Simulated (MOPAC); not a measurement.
MOPAC input (PM7):

```
PM7 FORCE THERMO(298,298) PRECISE LET UHF MS=0.5 GEO-OK AUX(PRECISION=9) THREADS=1
C3H7O

O     0.00078822 1    1.35716138 1    0.09715895 1
C    -0.00303107 1    0.01363480 1   -0.00199937 1
H     0.91426311 1    1.72586326 1    0.09086778 1
C    -1.35384022 1   -0.56087877 1    0.00347254 1
C     1.25814392 1   -0.73201458 1   -0.10559985 1
H    -1.55824390 1   -1.12316082 1   -0.92042526 1
H     1.82481736 1   -0.45266940 1   -1.00792691 1
H    -2.12527595 1    0.22404094 1    0.08418925 1
H     1.91071047 1   -0.55542886 1    0.76389633 1
H    -1.49843471 1   -1.24632818 1    0.85255664 1
H     1.08870013 1   -1.81782401 1   -0.16029155 1
```

This structure of the 2-hydroxy-2-propyl radical is a saddle point, not a minimum: it has two imaginary modes, printed as -107.1 and -55.7 cm⁻¹. The zero-point energy leaves them out, but the thermochemistry further on in the run (not shown) counts them as real.

From the last part of the output:

```
     H   11   0.458417   0.003943   0.458042   0.012207   4.222228

          HEAT OF FORMATION =     -44.413719 KCALS/MOLE

          ZERO POINT ENERGY      53.354 KCAL/MOL

         NOTE: SYSTEM IS NOT A GROUND STATE, THEREFORE ZERO POINT
         ENERGY IS NOT MEANINGFULL. ZERO POINT ENERGY PRINTED
         DOES NOT INCLUDE THE  2 IMAGINARY FREQUENCIES

           NORMAL COORDINATE ANALYSIS (Total motion = 1 Angstrom)

   Root No.       1         2         3         4         5         6         7         8

                 1 A"      2 A"      3 A"      4 A"      1 A'      2 A'      3 A'      5 A"

                -107.1     -55.7     202.1     306.6     345.4     434.3     947.5     966.7

           1    0.0000   -0.0000   -0.0000   -0.0000    0.0491   -0.0035   -0.0748    0.0000
           2    0.0000    0.0000   -0.0000   -0.0000   -0.0020    0.0844   -0.0003   -0.0001
           3    0.0119   -0.0240   -0.0509   -0.0386   -0.0001   -0.0000    0.0001    0.0006
           4    0.0000    0.0000    0.0001   -0.0000    0.0515   -0.0014   -0.0087   -0.0000
           5    0.0000    0.0000    0.0000   -0.0000   -0.0029   -0.0567   -0.0018    0.0000
           6    0.0069    0.0060    0.1437   -0.0414   -0.0000    0.0000    0.0000   -0.0040
           7    0.0000   -0.0000    0.0001    0.0006    0.0371    0.1144   -0.0149   -0.0001
           8    0.0000    0.0000   -0.0000    0.0001   -0.0097    0.1357    0.0262   -0.0001
           9    0.0116   -0.0377    0.1034    0.6645   -0.0001   -0.0001    0.0001   -0.0150
          10   -0.0000    0.0000    0.0000    0.0000   -0.0433    0.0517    0.0377    0.0001
          11   -0.0000   -0.0000    0.0000    0.0000   -0.0456   -0.0330   -0.0926    0.0000
          12   -0.0184    0.0070   -0.0210    0.0223    0.0001   -0.0001   -0.0000   -0.0361
          13    0.0000    0.0000   -0.0001    0.0000   -0.0367   -0.0546    0.0399   -0.0001
          14   -0.0000   -0.0000    0.0000    0.0000    0.0500   -0.0255    0.0956    0.0001
          15    0.0021    0.0163   -0.0283    0.0024    0.0001    0.0001   -0.0001    0.0431
          16   -0.0586   -0.1986   -0.0202    0.0035   -0.0652    0.0704    0.0435    0.0645
          17   -0.0076   -0.0805    0.0926   -0.0481   -0.1079    0.0053   -0.0948   -0.1547
          18   -0.0584   -0.1187   -0.0528    0.0345   -0.0014    0.0028    0.0111    0.0582
          19    0.1830   -0.0374   -0.0707    0.0159   -0.0999   -0.1020    0.1021   -0.0973
          20   -0.1205    0.0331   -0.0833    0.0055    0.0326   -0.0421    0.1200   -0.1620
          21   -0.1254    0.0484   -0.0686    0.0000    0.0006   -0.0020    0.0137   -0.0660
          22    0.0000    0.0002   -0.0000    0.0001   -0.1209    0.1021    0.0612    0.0002
          23    0.0000    0.0000   -0.0000    0.0000    0.0274   -0.0789   -0.1051    0.0000
          24    0.0385    0.2451   -0.0837    0.0587    0.0001   -0.0001    0.0000    0.0657
          25   -0.1832    0.0375    0.0705   -0.0159   -0.0999   -0.1020    0.1021    0.0969
          26    0.1204   -0.0331    0.0834   -0.0055    0.0325   -0.0422    0.1200    0.1621
          27   -0.1251    0.0483   -0.0688    0.0000   -0.0002    0.0023   -0.0141   -0.0662
          28    0.0584    0.1983    0.0201   -0.0034   -0.0653    0.0704    0.0435   -0.0642
          29    0.0076    0.0804   -0.0926    0.0481   -0.1079    0.0053   -0.0948    0.1550
          30   -0.0585   -0.1191   -0.0528    0.0345    0.0017   -0.0030   -0.0111    0.0582
          31    0.0002   -0.0000   -0.0001    0.0000   -0.0244   -0.0464    0.0288   -0.0002
          32    0.0000   -0.0000    0.0000    0.0000    0.1478    0.0505    0.0196    0.0001
          33    0.2398   -0.0349   -0.0940    0.0198    0.0001    0.0001   -0.0002   -0.0801

   Root No.       9        10        11        12        13        14        15        16

                 4 A'      6 A"      5 A'      6 A'      7 A'      8 A'      7 A"      8 A"

                1010.2    1018.1    1027.3    1226.0    1265.1    1270.4    1276.0    1277.0

           1   -0.0006    0.0000   -0.0463   -0.0235   -0.0055   -0.0002   -0.0000    0.0000
           2   -0.0034   -0.0000   -0.0028   -0.0363   -0.0075    0.0008    0.0000   -0.0001
           3   -0.0001   -0.0001   -0.0001    0.0000    0.0001   -0.0000   -0.0004    0.0005
           4   -0.0029   -0.0000    0.0156    0.0196    0.0062    0.0038   -0.0000   -0.0000
           5   -0.0034   -0.0000   -0.0029   -0.0459   -0.0095    0.0034   -0.0000    0.0000
           6    0.0000   -0.0431   -0.0000   -0.0000   -0.0000   -0.0000   -0.0042   -0.0032
           7   -0.0279   -0.0000   -0.0027    0.4064    0.0872   -0.0216   -0.0000   -0.0001
           8   -0.0178   -0.0001    0.0146    0.1924    0.0395   -0.0117    0.0000   -0.0001
           9    0.0001   -0.0028   -0.0001   -0.0004   -0.0001   -0.0000    0.0011   -0.0011
          10   -0.0422    0.0001    0.0312   -0.0295   -0.0084   -0.0343   -0.0000    0.0001
          11   -0.0133    0.0000    0.0250    0.0390    0.0084   -0.0121   -0.0000    0.0000
          12   -0.0001    0.0418   -0.0001    0.0000    0.0001    0.0001   -0.0333    0.0042
          13    0.0439    0.0000    0.0388   -0.0062    0.0252   -0.0070    0.0000   -0.0001
          14    0.0012    0.0000   -0.0216    0.0281   -0.0178   -0.0006   -0.0000    0.0000
          15    0.0001    0.0352    0.0001   -0.0000   -0.0002   -0.0000   -0.0034   -0.0330
          16    0.0198   -0.0745   -0.0107   -0.0101    0.0241    0.2768    0.1243   -0.0166
          17    0.1354    0.1682   -0.1014    0.0562    0.0155    0.0207    0.1962   -0.0281
          18    0.0024   -0.0675    0.0022   -0.0009    0.0177    0.2022    0.0319   -0.0049
          19   -0.0857   -0.0813   -0.1012    0.0930   -0.1513    0.0237   -0.0331   -0.2319
          20   -0.0311   -0.1349   -0.0609   -0.0172    0.1972   -0.0188   -0.0049   -0.0143
          21    0.0020   -0.0579   -0.0032   -0.0445    0.1803   -0.0195    0.0026    0.0296
          22    0.1277    0.0001   -0.1165   -0.0089   -0.0156   -0.1253    0.0004    0.0001
          23   -0.1562   -0.0001    0.1487    0.0114    0.0161    0.0998    0.0000   -0.0000
          24   -0.0003   -0.0812   -0.0001    0.0000    0.0001    0.0002    0.3730   -0.0490
          25   -0.0859    0.0810   -0.1013    0.0931   -0.1513    0.0238    0.0331    0.2320
          26   -0.0314    0.1350   -0.0609   -0.0171    0.1972   -0.0188    0.0048    0.0141
          27   -0.0014   -0.0581    0.0037    0.0443   -0.1802    0.0194    0.0026    0.0294
          28    0.0196    0.0745   -0.0108   -0.0101    0.0242    0.2764   -0.1243    0.0166
          29    0.1354   -0.1679   -0.1016    0.0562    0.0156    0.0207   -0.1962    0.0282
          30   -0.0026   -0.0676   -0.0022    0.0009   -0.0177   -0.2027    0.0322   -0.0048
          31    0.0567   -0.0001    0.0572    0.0025   -0.0048   -0.0037    0.0001    0.0003
          32    0.2048    0.0001    0.2011    0.0415   -0.1369    0.0063    0.0000    0.0003
          33    0.0001   -0.0684    0.0001   -0.0000    0.0002    0.0000    0.0488    0.3744

   Root No.      17        18        19        20        21        22        23        24

                 9 A'     10 A'     11 A'     12 A'      9 A"     13 A'     10 A"     14 A'

                1380.5    1392.2    1453.3    1502.8    2655.1    2667.9    2669.3    2671.6

           1   -0.0009   -0.0028   -0.0844    0.0085   -0.0000    0.0004   -0.0000    0.0007
           2    0.0024   -0.0009    0.0056   -0.0294   -0.0001   -0.0003    0.0000   -0.0005
           3    0.0001   -0.0001    0.0000   -0.0000   -0.0003   -0.0000   -0.0001   -0.0000
           4    0.0038   -0.0018    0.1849   -0.0397   -0.0000   -0.0006   -0.0000   -0.0030
           5    0.0005   -0.0027    0.0541    0.1589    0.0000    0.0022   -0.0000   -0.0001
           6   -0.0000    0.0000   -0.0002    0.0000   -0.0030   -0.0000   -0.0034    0.0000
           7   -0.0199    0.0107   -0.0896    0.2908   -0.0001   -0.0036    0.0000   -0.0013
           8   -0.0087    0.0073   -0.0290    0.1627   -0.0001    0.0102    0.0000    0.0041
           9    0.0002   -0.0002   -0.0000   -0.0003    0.0006    0.0001    0.0000   -0.0000
          10    0.0111    0.0192   -0.0251    0.0214    0.0001    0.0114   -0.0001   -0.0321
          11   -0.0226   -0.0418   -0.0065   -0.0647    0.0000    0.0041   -0.0000   -0.0137
          12   -0.0001    0.0001    0.0001   -0.0001    0.0031   -0.0002   -0.0508    0.0000
          13   -0.0250    0.0147   -0.0453   -0.0132   -0.0001   -0.0285    0.0001   -0.0102
          14   -0.0394    0.0250   -0.0382   -0.0523    0.0000    0.0183   -0.0000    0.0072
          15    0.0000    0.0000    0.0001    0.0001   -0.0509    0.0001   -0.0029    0.0000
          16   -0.0164   -0.0198   -0.0040    0.0139    0.0155   -0.0326   -0.2609    0.0881
          17    0.0971    0.1729    0.0774   -0.0417   -0.0046    0.0145    0.0831   -0.0399
          18   -0.0399   -0.0647   -0.0214    0.0163   -0.0192    0.0542    0.3351   -0.1452
          19    0.1296   -0.0705    0.0022   -0.0603    0.0811    0.0213    0.0043    0.0086
          20    0.1151   -0.0646   -0.0332   -0.0473   -0.2592   -0.1038   -0.0150   -0.0398
          21    0.0629   -0.0373   -0.0234   -0.0155    0.3358    0.1593    0.0194    0.0608
          22   -0.0869   -0.1601    0.0966    0.0439    0.0001   -0.0783    0.0001    0.2266
          23    0.0774    0.1396   -0.0990   -0.0507   -0.0000   -0.0878    0.0002    0.2523
          24   -0.0000    0.0002   -0.0001   -0.0002    0.0017   -0.0001   -0.0255   -0.0003
          25    0.1296   -0.0705    0.0021   -0.0602   -0.0807    0.0210   -0.0043    0.0085
          26    0.1150   -0.0645   -0.0332   -0.0474    0.2595   -0.1039    0.0153   -0.0398
          27   -0.0631    0.0374    0.0234    0.0159    0.3361   -0.1588    0.0199   -0.0607
          28   -0.0162   -0.0198   -0.0041    0.0138   -0.0154   -0.0323    0.2617    0.0883
          29    0.0970    0.1730    0.0774   -0.0418    0.0047    0.0142   -0.0831   -0.0399
          30    0.0396    0.0650    0.0216   -0.0164   -0.0192   -0.0538    0.3349    0.1449
          31    0.0156   -0.0087   -0.0283   -0.0003   -0.0001    0.3098   -0.0005    0.1099
          32    0.2018   -0.1162   -0.1604    0.0331    0.0001   -0.0312    0.0000   -0.0104
          33   -0.0001    0.0002    0.0001    0.0001   -0.0261   -0.0002   -0.0009   -0.0001

   Root No.      25        26        27

                15 A'     16 A'     17 A'

                2769.8    2775.7    2810.4

           1   -0.0002   -0.0003    0.0186
           2    0.0021   -0.0006   -0.0390
           3   -0.0003    0.0002   -0.0001
           4   -0.0041    0.0036    0.0080
           5   -0.0058   -0.0057   -0.0087
           6    0.0000   -0.0000   -0.0000
           7    0.0167   -0.0099   -0.3824
           8   -0.0346    0.0136    0.6875
           9   -0.0006    0.0002    0.0002
          10    0.0007    0.0075   -0.0013
          11   -0.0019   -0.0193    0.0024
          12    0.0003   -0.0000    0.0001
```
